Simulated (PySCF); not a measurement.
One of the candidates below gave these computed data.

All candidates are C4H8S.

* UV, strongest line: among the 8 lowest singlet transitions: S3 at 5.93 eV (209 nm, f = 0.334) [TDDFT CAM-B3LYP/def2-SVPD]
* Polarisability: 72.7 au [CAM-B3LYP/def2-SVPD]
* Rotational structure: rotational constants A, B, C: 9.772, 2.029, 1.716 GHz [GFN2-xTB]
* Dipole: 1.54 D [CAM-B3LYP/def2-SVPD]
* Triplet: lowest triplet excitation (Tamm–Dancoff): 3.95 eV [TDA CAM-B3LYP/def2-SVPD]
* NMR, other nuclei: isotropic shieldings of nuclei other than C and H, by class: 497 (1 S) ppm [GIAO PBE0/pcSseg-1]
* 1H NMR: chemical shifts (computed TMS as zero) by class: 6.09 (1 H), 5.05 (1 H), 2.13 (3 H), 1.97 (3 H) ppm [GIAO PBE0/pcSseg-1]
* 13C NMR: chemical shifts (computed TMS as zero) by class: 133.9 (1 C), 122.0 (1 C), 22.7 (1 C), 17.7 (1 C) ppm [GIAO PBE0/pcSseg-1]
* UV, first state: lowest singlet excitation: 5.35 eV (232 nm, f = 0.000) [TDDFT CAM-B3LYP/def2-SVPD]

Electronic properties: PySCF, gas phase, density fitting. Levels stand in brackets. Geometry: GFN2-xTB, one conformer, isolated molecule. NMR classes are plain means over equivalent atoms (diastereotopic ones count apart unless rotation or inversion swaps them), as if these changed places fast.

Question: Which candidate is it?
A. `C=CSCC`
B. `CSC1CC1`
C. `C/C=C/SC`

Answer: C. It is `C/C=C/SC`. Numbering: `[CH3:1]/[CH:2]=[CH:3]/[S:4][CH3:5]`. Its formula, C4H8S, gives 1 degree of unsaturation: 0 rings and 1 π bond in the structure found. 4 carbons fall into 4 classes; from least to most shielded: alkene CH carbon [C3] (133.9 ppm), alkene CH carbon [C2] (122.0 ppm), allylic carbon [C1] (22.7 ppm), S-methyl carbon [C5] (17.7 ppm). Hydrogen classes from least to most shielded: 1 H on an alkene CH carbon, C3 (6.09 ppm), 1 H on an alkene CH carbon, C2 (5.05 ppm), 3 H on an S-methyl carbon, C5 (2.13 ppm), 3 H on an allylic carbon, C1 (1.97 ppm). The other shieldings belong to: 497 ppm, sulfide sulfur [S4]. The optimised geometry has point group Cs and is an asymmetric top.

The others, at the same levels:
- `C=CSCC` fails: its computed 13C shifts are 141.3 (1 C), 108.3 (1 C), 29.6 (1 C), 14.9 (1 C) ppm, 1H shifts are 6.40 (1 H), 5.36 (1 H), 4.95 (1 H), 2.75 (2 H), 1.32 (3 H) ppm and rotational constant A is 5.528 GHz (against 9.772 GHz).
- `CSC1CC1` fails: it has 3 carbon classes against 4; its computed 13C shifts are 22.2 (1 C), 21.6 (1 C), 9.3 (2 C) ppm, 1H shifts are 2.10 (3 H), 1.87 (1 H), 0.78 (2 H), 0.47 (2 H) ppm and lowest triplet excitation (Tamm–Dancoff) is 5.00 eV (against 3.95 eV).

Each candidate is one conformer, not necessarily the lowest. Dipoles, sizes and rotational constants follow the conformer. The torsions of the flexible species, by atom-mapped SMILES:
- `[CH3:1]/[CH:2]=[CH:3]/[S:4][CH3:5]`: C2–C3–S4–C5 0°
- `[CH2:1]=[CH:2][S:3][CH2:4][CH3:5]`: C1–C2–S3–C4 -3°, C2–S3–C4–C5 -78°
- `[CH3:1][S:2][CH:3]1[CH2:4][CH2:5]1`: C1–S2–C3–C4 -148°

Wall times with 13 atoms in the input: PBE0/pcSseg-1 NMR shielding (3 runs), 9.9 to 11 s each; TDDFT B3LYP/def2-SVPD, 18 s; TDDFT CAM-B3LYP/def2-SVPD (2 runs), 19 to 22 s each. They ran on one thread (processor not recorded). Each time covers all that its run computed.
